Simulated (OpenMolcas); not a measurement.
# CH2NP (SMILES NC#P), step by step

Wanted: the energy (UHF/cc-pVTZ), then the excited states (CASSCF(8,7)/cc-pVTZ), then the vertical excitations (MC-PDFT[tBLYP](8,7)/cc-pVTZ), then the vertical excitations (CASSCF(8,7)/cc-pVTZ), then energy and forces (CASSCF(8,7)/cc-pVTZ) of CH2NP. 

Program for the calculation: OpenMolcas 26.06.

### Step 1. Starting point

CH2NP: 5 atoms, total charge 0, spin state singlet. SMILES: `NC#P`. Geometry: relaxed at GFN2-xTB.

Bond lengths: N1–C2 1.324 Å, C2–P3 1.558 Å, N1–H4 1.010 Å, N1–H5 1.010 Å. Angles: N1–C2–P3 176.6°, C2–N1–H4 117.7°, C2–N1–H5 117.8°, H4–N1–H5 115.1°.

### Step 2. A single-point energy at UHF/cc-pVTZ (RICD fitting, scramble 0.25) (run 1)

File mol.xyz:

```xyz
5

N     -0.249690     0.478770    -0.377010
C      0.394120    -0.479830     0.270960
P      1.223400    -1.594860     0.975620
H     -1.046290     0.213630    -0.939020
H     -0.321530     1.382290     0.069440
```

File step1.inp:

```
* CH2NP Hartree-Fock
&GATEWAY
Coord
mol.xyz
Basis
cc-pVTZ
Group
NoSym
RICD
&SEWARD
&SCF
UHF
Scramble
0.25
PrOrbitals
1 1
```

On the command line:

```sh
$ export MOLCAS_MEM=1860
$ pymolcas step1.inp > step1.log
```

The program printed:

```text
--- Start Module: gateway ---
[...]
--- Stop Module: gateway /rc=_RC_ALL_IS_WELL_ ---
--- Start Module: seward ---
[...]
      Basis functions          122
--- Stop Module: seward /rc=_RC_ALL_IS_WELL_ ---
[...]
--- Start Module: scf ---
[...]
       Convergence after  32 Iterations
[...]
::    Total SCF energy                               -434.2128927775
[...]
      Total spin, S                                     0.0000006473
[...]
      Total electronic charge=   30.000000
      Total            charge=   -0.000000
[...]
      Dipole Moment (debye):
      Origin of the operator (angstrom)=    0.6399   -0.7941    0.4630
                   X= -2.0849E+00               Y=  2.0472E+00               Z= -8.7260E-01           Total=  3.0494E+00
      Quadrupole Moment (debye*angstrom):
[...]
--- Stop Module: scf /rc=_RC_ALL_IS_WELL_ ---
[...]
```

Wall time 13 s (1 thread of Intel Xeon Platinum 8375C at 2.90GHz (Ice Lake), shared host); peak memory 0.08 GiB.

### Step 3. The vertical excitations at CASSCF(8,7)/cc-pVTZ (RICD fitting, 3 states averaged) (run 2)

mol.xyz is that of step 2.

File step2.input:

```
* CH2NP CASSCF
>>> EXPORT MOLCAS_PRINT=2

&gateway
 coord=mol.xyz
 basis=cc-pVTZ
 group=NoSym
 ricd

&seward

&rasscf
 fileorb=$CurrDir/step1.UnaOrb
 spin=1
 nactel=8 0 0
 inactive=11
 ras2=7
 ciroot=3 3 1
 orblisting=Nothing
```

On the command line:

```sh
$ export MOLCAS_MEM=1860
$ pymolcas step2.input > step2.log
```

The program printed:

```text
--- Start Module: gateway ---
[...]
--- Stop Module: gateway /rc=_RC_ALL_IS_WELL_ ---
--- Start Module: seward ---
[...]
      Basis functions          122
[...]
      Number of active orbitals                  7
[...]
      Spin quantum number                      0.0
[...]
      Active orbitals                            7
[...]
      Number of CSFs                           490
[...]
      Number of root(s) required                 3
[...]
      Convergence after 23 iterations
[...]
      printout of CI-coefficients larger than  0.05 for root  1
      energy=    -434.298396
      conf/sym  1111111     Coeff  Weight
             1  2222000   0.95286 0.90793
             2  222ud00   0.05067 0.00257
             3  2220200  -0.12475 0.01556
            14  22udud0   0.12226 0.01495
            15  22uudd0   0.08870 0.00787
            41  2u2ud0d   0.06688 0.00447
[...]
      Natural orbitals and occupation numbers for root  1
      sym 1:   1.993211   1.968659   1.921971   1.930460   0.074644   0.086087   0.024967
      Natural orbitals and occupation numbers for root  2
      sym 1:   1.990493   1.971597   1.980562   0.994137   0.030926   1.010675   0.021609
      Natural orbitals and occupation numbers for root  3
      sym 1:   1.986080   1.963627   1.496464   1.495638   0.517304   0.519575   0.021312
      ************************************************************************************************************************
      *                                                    Final results                                                     *
[...]
::    RASSCF root number  1 Total energy:   -434.29839604
::    RASSCF root number  2 Total energy:   -434.12801028
::    RASSCF root number  3 Total energy:   -434.08922492
[...]
      Total electronic charge=   30.000000
      Total            charge=   -0.000000
[...]
```

Run time: 15 s. Hardware: 1 thread of Intel Xeon Platinum 8375C at 2.90GHz (Ice Lake), shared host; peak memory 0.083 GiB.

The roots found:

| excited state | energy (eV) |
| --- | --- |
| 1 | 4.636 |
| 2 | 5.692 |

### Step 4. The excited states at MC-PDFT[tBLYP](8,7)/cc-pVTZ (RICD fitting, hybrid share 0.25, 3 states averaged) (run 3)

mol.xyz is that of step 3.

File step3.input:

```
>>> EXPORT MOLCAS_PRINT=2

&GATEWAY
  Coord=mol.xyz
  Basis=cc-pVTZ
  Group=NoSym
  RICD

&SEWARD

&RASSCF
  FileOrb=$CurrDir/step2.RasOrb
  Spin=1
  Nactel=8 0 0
  Inactive=11
  Ras2=7
  CIRoot=3 3 1
  OrbListing=Nothing
  CMSI

&MCPDFT
  KSDFT=T:BLYP
  MSPDFT
  Lambda=0.25
```

On the command line:

```sh
$ export MOLCAS_MEM=1860
$ pymolcas step3.input > step3.log
```

The program printed:

```text
--- Start Module: gateway ---
[...]
      Basis functions          122
[...]
--- Start Module: rasscf ---
[...]
      Number of active orbitals                  7
[...]
      Spin quantum number                      0.0
[...]
      Active orbitals                            7
[...]
      Number of CSFs                           490
[...]
      Number of root(s) required                 3
[...]
      Convergence after  5 iterations
[...]
      printout of CI-coefficients larger than  0.05 for root  1
      energy=    -434.147927
      conf/sym  1111111     Coeff  Weight
             1  2222000   0.45715 0.20898
             2  222ud00  -0.36232 0.13128
             4  222u0d0  -0.69287 0.48006
            13  22u20d0  -0.37358 0.13956
            18  22u0d20  -0.06296 0.00396
[...]
      Natural orbitals and occupation numbers for root  1
      sym 1:   1.988988   1.967639   1.973593   1.579806   0.039958   0.428120   0.021897
      Natural orbitals and occupation numbers for root  2
      sym 1:   1.988988   1.967639   1.973616   1.579326   0.039938   0.428598   0.021895
      Natural orbitals and occupation numbers for root  3
      sym 1:   1.990657   1.969253   1.845939   1.849494   0.161951   0.158131   0.024575
      ************************************************************************************************************************
      *                                                    Final results                                                     *
[...]
::    RASSCF root number  1 Total energy:   -434.14792671
::    RASSCF root number  2 Total energy:   -434.14787958
::    RASSCF root number  3 Total energy:   -434.21982494
[...]
::    MSPDFT root number  1 Total energy:   -435.09348015
::    MSPDFT root number  2 Total energy:   -434.93487492
::    MSPDFT root number  3 Total energy:   -434.88830015
[...]
```

Wall time 11 s (1 thread of Intel Xeon Platinum 8375C at 2.90GHz (Ice Lake), shared host); peak memory 0.083 GiB.

The roots found:

| excited state | energy (eV) |
| --- | --- |
| 1 | 4.316 |
| 2 | 5.583 |

### Step 5. The excited states at CASSCF(8,7)/cc-pVTZ (RICD fitting, 3 states averaged) (run 4)

mol.xyz is that of step 4.

File step4.input:

```
>>> EXPORT MOLCAS_PRINT=2

&GATEWAY
  Coord = mol.xyz
  Basis = cc-pVTZ
  Group = NoSym
  RICD

&SEWARD

&RASSCF
  FileOrb = $CurrDir/step2.RasOrb
  Spin = 1
  Nactel = 8 0 0
  Inactive = 11
  Ras2 = 7
  CIRoot = 3 3 1
  OrbListing = Nothing

&RASSI
  NrOfJobIphs = 1 all
```

On the command line:

```sh
$ export MOLCAS_MEM=1860
$ pymolcas step4.input > step4.log
```

The program printed:

```text
[...]
      Basis functions          122
[...]
      Number of active orbitals                  7
[...]
      Spin quantum number                      0.0
[...]
      Active orbitals                            7
[...]
      Number of CSFs                           490
[...]
      Number of root(s) required                 3
[...]
      Convergence after  5 iterations
[...]
      printout of CI-coefficients larger than  0.05 for root  1
      energy=    -434.298395
      conf/sym  1111111     Coeff  Weight
             1  2222000  -0.95286 0.90793
             2  222ud00  -0.05065 0.00257
             3  2220200   0.12475 0.01556
            14  22udud0  -0.12226 0.01495
            15  22uudd0  -0.08870 0.00787
            41  2u2ud0d  -0.06689 0.00447
[...]
      Natural orbitals and occupation numbers for root  1
      sym 1:   1.993211   1.968655   1.921976   1.930459   0.074645   0.086085   0.024970
      Natural orbitals and occupation numbers for root  2
      sym 1:   1.990493   1.971594   1.980562   0.994137   0.030928   1.010674   0.021611
      Natural orbitals and occupation numbers for root  3
      sym 1:   1.986081   1.963621   1.496445   1.495667   0.517275   0.519598   0.021313
      ************************************************************************************************************************
      *                                                    Final results                                                     *
[...]
::    RASSCF root number  1 Total energy:   -434.29839544
::    RASSCF root number  2 Total energy:   -434.12801063
::    RASSCF root number  3 Total energy:   -434.08922517
[...]
::    RASSI State    1     Total energy:    -434.29839543843735
::    RASSI State    2     Total energy:    -434.12801062804084
::    RASSI State    3     Total energy:    -434.08922517047358
[...]
```

It took 7.8 s on 1 thread of Intel Xeon Platinum 8375C at 2.90GHz (Ice Lake), shared host; peak memory 0.083 GiB.

The roots found:

| excited state | energy (eV) | strength |
| --- | --- | --- |
| 1 | 4.636 | 0.0000 |
| 2 | 5.692 | 0.0010 |

### Step 6. Energy and gradient at CASSCF(8,7)/cc-pVTZ (RICD fitting, root 3, 3 states averaged) (run 5)

mol.xyz is that of step 5.

File step5.input:

```
>>> EXPORT MOLCAS_PRINT=2
&gateway
coord
mol.xyz
basis
cc-pVTZ
group
NoSym
ricd
&seward
&rasscf
fileorb
$CurrDir/step2.RasOrb
spin
1
nactel
8 0 0
inactive
11
ras2
7
ciroot
3 3 1
rlxroot
3
orblisting
Nothing
&alaska
```

On the command line:

```sh
$ export MOLCAS_MEM=1860
$ pymolcas step5.input > step5.log
```

The program printed:

```text
--- Start Module: gateway ---
[...]
--- Stop Module: gateway /rc=_RC_ALL_IS_WELL_ ---
[...]
      Basis functions          122
[...]
      Number of active orbitals                  7
[...]
      Spin quantum number                      0.0
[...]
      Active orbitals                            7
[...]
      Number of CSFs                           490
[...]
      Number of root(s) required                 3
[...]
      Convergence after  5 iterations
[...]
      printout of CI-coefficients larger than  0.05 for root  1
      energy=    -434.298395
      conf/sym  1111111     Coeff  Weight
             1  2222000  -0.95286 0.90793
             2  222ud00  -0.05065 0.00257
             3  2220200   0.12475 0.01556
            14  22udud0  -0.12226 0.01495
            15  22uudd0  -0.08870 0.00787
            41  2u2ud0d  -0.06689 0.00447
[...]
      Natural orbitals and occupation numbers for root  1
      sym 1:   1.993211   1.968655   1.921976   1.930459   0.074645   0.086085   0.024970
      Natural orbitals and occupation numbers for root  2
      sym 1:   1.990493   1.971594   1.980562   0.994137   0.030928   1.010674   0.021611
      Natural orbitals and occupation numbers for root  3
      sym 1:   1.986081   1.963621   1.496445   1.495667   0.517275   0.519598   0.021313
      ************************************************************************************************************************
      *                                                    Final results                                                     *
[...]
::    RASSCF root number  1 Total energy:   -434.29839544
::    RASSCF root number  2 Total energy:   -434.12801063
::    RASSCF root number  3 Total energy:   -434.08922517
[...]
      Total electronic charge=   30.000000
      Total            charge=   -0.000000
[...]
--- Start Module: mclr ---
[...]
```

It took 14 s on 1 thread of Intel Xeon Platinum 8375C at 2.90GHz (Ice Lake), shared host; peak memory 0.18 GiB.

The roots found:

| excited state | energy (eV) |
| --- | --- |
| 1 | 4.636 |
| 2 | 5.692 |

### Step 7. What came out

| quantity | value |
| --- | --- |
| run 1, UHF/cc-pVTZ: total energy | -434.21289 Eh |
| run 1, UHF/cc-pVTZ: dipole moment | 3.05 D |
| run 1, UHF/cc-pVTZ: HOMO energy | -8.50 eV |
| run 1, UHF/cc-pVTZ: LUMO energy | 2.54 eV |
| run 1, UHF/cc-pVTZ: HOMO–LUMO gap | 11.04 eV |
| run 2, CASSCF(8,7)/cc-pVTZ: energy of the lowest of 3 roots | -434.29840 Eh |
| run 2, CASSCF(8,7)/cc-pVTZ: dipole moment (CASSCF density) | 2.88 D |
| run 2, CASSCF(8,7)/cc-pVTZ: lowest excitation energy within this active space | 4.64 eV |
| run 3, MC-PDFT[tBLYP](8,7)/cc-pVTZ: energy of the lowest of 3 roots | -435.09348 Eh |
| run 3, MC-PDFT[tBLYP](8,7)/cc-pVTZ: lowest excitation energy within this active space | 4.32 eV |
| run 5, CASSCF(8,7)/cc-pVTZ: energy of root 3 | -434.08923 Eh |
| run 5, CASSCF(8,7)/cc-pVTZ: largest force on an atom | 6.317 eV/Å |

Mulliken charges (run 1, UHF/cc-pVTZ) run from -0.20 on N1 to +0.20 on H5. The orbitals (run 2, CASSCF(8,7)/cc-pVTZ) are averaged over several states, so each root lies above its own optimum (it can stand above Hartree-Fock), and forces and dipoles share that bias. The orbitals (run 4, CASSCF(8,7)/cc-pVTZ) are averaged over several states, so each root lies above its own optimum (it can stand above Hartree-Fock), and forces and dipoles share that bias. The orbitals (run 5, CASSCF(8,7)/cc-pVTZ) are averaged over several states, so each root lies above its own optimum (it can stand above Hartree-Fock), and forces and dipoles share that bias.
